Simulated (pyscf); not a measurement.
`[CH3][F]` + `[I-]` → `[F-]` + `[CH3][I]`, a substitution at C (singlet surface; C–F broken, C–I formed). PySCF, gas phase, ωB97X-D3(BJ)/def2-SVPD geometries. Correlated levels are frozen-core, on RHF or UHF. ΔMP2 is the change of the MP2 total energy from the triple- to the quadruple-zeta basis. Energies in kcal/mol from the separated reactants.

Small-basis levels: PySCF, no dispersion term, spherical d functions. 

Q: Quick MP2/6-31G*+LANL2DZ single points give ΔE‡ = 53.0 kcal/mol and ΔE = +84.3 kcal/mol. What does CCSD(T)/def2-TZVPPD + ΔMP2(QZVPPD) give, and how far is the quick result from it?

A: CCSD(T)/def2-TZVPPD + ΔMP2(QZVPPD) gives ΔE‡ = 29.0 kcal/mol and ΔE = +45.4 kcal/mol. MP2/6-31G*+LANL2DZ lies 23.9 kcal/mol over it in the barrier and 38.9 kcal/mol over it in the reaction energy, so on this step it does not hold to within 3.0 kcal/mol. CCSD(T)/def2-TZVPPD + ΔMP2(QZVPPD) has limits of its own. On the reactant side the descent ends in a complex, 7.3 kcal/mol under the separated species and 36.9 kcal/mol under the saddle at ωB97X-D3(BJ)/def2-TZVPD. On the product side the descent ends in a complex of F⁻ and CH3I, 15.3 kcal/mol under the separated species and 0.7 kcal/mol under the saddle at ωB97X-D3(BJ)/def2-TZVPD. The saddle lies under the separated products at both ωB97X-D3(BJ) and CCSD(T), as is common for ion-molecule substitutions: seen from separated F⁻ and CH3I there is no net barrier, and the forward threshold to free products is the reaction energy, not ΔE‡. One saddle was located; it need not be the lowest between these sides. The angle at the attacked C is 180°. The CCSD(T) − MP2 part came from the unnamed code, without density fitting, on the same reference. The frozen core leaves the outer d or s,p core shells of the metals and heavy elements correlated in the MP2 and CC values, and def2-TZVPP describes them poorly, which can shift differences by a few kcal/mol. Elements past Kr carry the def2 core potentials, without spin-orbit coupling.
